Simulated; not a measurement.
**Smallest direct gap on the k points sampled of diamond-structure Si at several levels of theory**

No measured value is used here.

```tsv
level (code)	value (eV)
LDA	2.53
BLYP	2.69
PBE	2.56
PBEsol	2.52
RPBE	2.57
r²SCAN	2.74
B3LYP (VWN-RPA form)	3.83
HSE06	3.31
Hartree–Fock	9.04
G0W0@HSE06	3.58 ± 0.0008
G0W0@PBE	3.25 ± 0.001
G0W0@r²SCAN	3.38 ± 0.001
```

Computed values are for a static lattice.  A ± on a computed value is a rough bar: the spread of its extrapolation, a floor set from checks against published values, or a statistical error. G0W0@HSE06: GW on a hybrid start was not checked against another program. Values are at the measured cell. Cutoffs and k meshes differ between the levels. The program's density-functional and Hartree–Fock values are scalar-relativistic unless marked +SOC, with PAW data made under PBE.

The program is a code for electronic structure.
